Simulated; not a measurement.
## Volume per atom (Å³) in related cells

A. Ga (Cmce)
B. Bi (R-3m)
C. Al (fcc, Fm-3m)
D. Pb (fcc, Fm-3m)

Computed with an electronic-structure code (plane waves, PAW), its PAW set soft_1. Each column's cells are at rest at that level. The structures are the rest points that the relaxations reached, not proven lowest.

| system | PBE | r2SCAN (own geometry) |
|---|---|---|
| A | 20.32 | 19.23 |
| B | 36.92 | 36.83 |
| C | 16.50 | 15.91 |
| D | 32.05 | 31.16 |

With PBE the value is lowest for C and highest for B. With r2SCAN (own geometry) the value is lowest for C and highest for B.

The program is a quantum-chemistry and plane-wave code.
